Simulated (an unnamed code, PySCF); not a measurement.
Pulling on the Si1–Si2 bond in Si2H6 (SMILES [SiH3][SiH3]) (multiplicity 1 held, fragments rigid). Energies count from the point at 2.344 Å.
Geometry at that point (charge 0, multiplicity 1):
```xyz
8

Si    -1.168     0.095    -0.015
Si     1.168    -0.095     0.015
H     -1.748    -0.843    -1.007
H     -1.567     1.477    -0.380
H     -1.727    -0.222     1.322
H      1.567    -1.477     0.380
H      1.748     0.843     1.007
H      1.727     0.222    -1.322
```

Restricted levels (R-, RO-) in cc, def2 and unpolarised 6-31G sets keep to the state of the molecule at rest. U- levels take the lowest unrestricted solution at each point, which mixes spins at long bonds. Active spaces are followed from a long bond inwards. Curves can end on different states.

Cores are frozen in the correlated methods. Rows in 3-21G carry no dispersion term and start afresh at each structure.

Run with the unnamed code (Gaussian basis) for Hartree–Fock, density functionals and correlated methods; PySCF for 3-21G rows. Each number belongs to the level named beside it.

```json
[
 {"level": "R-HF/3-21G", "energy at R = 7.502 Å (eV)": "6.258"},
 {"level": "U-PBE/cc-pV(T+d)Z", "energy at R = 7.502 Å (eV)": "3.298"},
 {"level": "U-r2SCAN/cc-pV(T+d)Z", "energy at R = 7.502 Å (eV)": "3.217"},
 {"level": "U-wB97X-V/cc-pV(T+d)Z", "energy at R = 7.502 Å (eV)": "___"},
 {"level": "U-SCS-MP2/cc-pV(T+d)Z", "energy at R = 7.502 Å (eV)": "3.386"},
 {"level": "R-CCSD(T)/cc-pV(T+d)Z", "energy at R = 7.502 Å (eV)": "3.038"},
 {"level": "CASSCF(2,2)/cc-pV(T+d)Z", "energy at R = 7.502 Å (eV)": "___"},
 {"level": "SC-NEVPT2 on CASSCF(2,2)/cc-pV(T+d)Z", "energy at R = 7.502 Å (eV)": "3.240"},
 {"level": "FIC-MRCISD+Q on CASSCF(2,2)/cc-pV(T+d)Z", "energy at R = 7.502 Å (eV)": "3.343"}
]
```

Coupled cluster on a closed-shell reference breaks down at so long a bond: the R-CCSD(T) value, which lies below the SC-NEVPT2 and FIC-MRCISD+Q ones, shows a failure of the method and is not the bond's true energy.

**Question.** Fill in the missing entries.

**Answer.** 
- U-wB97X-V/cc-pV(T+d)Z, energy at R = 7.502 Å (eV): 3.553
- CASSCF(2,2)/cc-pV(T+d)Z, energy at R = 7.502 Å (eV): 2.822

Doubts at one or more of the structures used: a restricted determinant that unrestricted orbitals would lower (R-HF/3-21G, R-CCSD(T)/cc-pV(T+d)Z); a spin-contaminated determinant (U-PBE/cc-pV(T+d)Z, U-r2SCAN/cc-pV(T+d)Z, U-wB97X-V/cc-pV(T+d)Z, U-SCS-MP2/cc-pV(T+d)Z); other coupled-cluster roots lie near (R-CCSD(T)/cc-pV(T+d)Z).

The unnamed code is a first-principles code.
